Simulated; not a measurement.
Consider the isomerisation: `F[C@H]1[C@H](F)[C@H]1F` → `F/C=C(\F)CF`.

Calculated with an electronic-structure code (gas phase, PBE0-D4/def2-TZVP geometries, no zero-point term in ΔE). CCSD(T)/CBS adds triple-zeta CCSD(T) − MP2 to the extrapolated MP2 energy (def2 sets, frozen cores). Functionals use def2-TZVPP. B3LYP here is the variant with VWN-RPA as its local correlation; programs differ in this. HSE06 is defined as in plane-wave codes. One conformer a species, not always the lowest.

`F[C@H]1[C@H](F)[C@H]1F`:

```xyz
9

F    -1.739   -0.418    0.776
C    -0.456    0.004    0.737
C     0.519   -0.667   -0.193
F     0.099   -1.683   -0.979
C     0.005    0.695   -0.496
F     0.829    1.769   -0.407
H    -0.075    0.325    1.702
H     1.538   -0.785    0.162
H    -0.720    0.760   -1.302
```

`F/C=C(\F)CF`:

Z-matrix (Å, degrees):
```
C
F 1 1.372
C 1 1.489 2 110.6
H 1 1.096 2 108.8 3 -121.0
H 1 1.096 2 108.8 3 121.0
C 3 1.321 1 125.9 2 -0.1
F 3 1.336 1 112.3 2 179.9
F 6 1.331 3 121.8 1 -180.0
H 6 1.080 3 122.8 1 -0.1
```

```csv
level,ΔE (kcal/mol),difference from CCSD(T)/CBS
CAM-B3LYP-D4,-13.0,0.8
ωB97X-V,-9.8,4.0
ωB97M-V,-11.6,2.2
B2PLYP,-14.2,-0.4
PBE-QIDH,-10.1,3.7
PBE,-11.8,2.0
revPBE,-12.5,1.3
PBE0,-10.3,3.5
B3LYP,-14.9,-1.1
r2SCANh,-11.7,2.1
HSE06,-10.4,3.4
BHLYP,-13.8,0.0
MP2/def2-SVP,-10.1,3.7
CCSD/def2-SVP,-11.4,2.4
HF/def2-TZVPP,-15.0,-1.2
SCS-MP2/def2-QZVPP,-13.5,0.3
CCSD(T)/CBS,-13.8,0
```

Largest T1 diagnostic among the species: 0.012.

Leaving LDA and LC-ωPBE aside and taking each functional with its dispersion term where it has one, the values, not all of them listed here, spread over 6.8 kcal/mol, from BLYP-D4 to ωB97X-V. LDA lies +2.6 kcal/mol from PBE without D4. In def2-TZVPP, CCSD(T) changes the Hartree–Fock value by +1.4 kcal/mol (the triples alone add −0.4 kcal/mol) and MP2 changes it by +3.0 kcal/mol.

CCSD(T)/CBS has its own doubt, a few kJ/mol and more with outer-core shells, so smaller differences from it don't rank the levels.

Wall times of runs on species here (9 atoms): BLYP-D4/def2-TZVPP single point (2 runs), 1.6 s each; PBE0-D4/def2-TZVPP single point (2 runs), 2.1 to 2.2 s each; CCSD(T)/def2-SVP single point (2 runs), 5.5 to 6 s each; B97M-V/def2-TZVPP single point (2 runs), 6.5 to 7.5 s each; PBE0-D4/def2-TZVP relaxation (2 runs), 18 to 21 s each; CCSD(T)/def2-TZVPP single point (2 runs), 2.5 to 2.7 min each. They ran on 4 threads of Arm Neoverse V1. The hosts were shared, and the program was a development build.
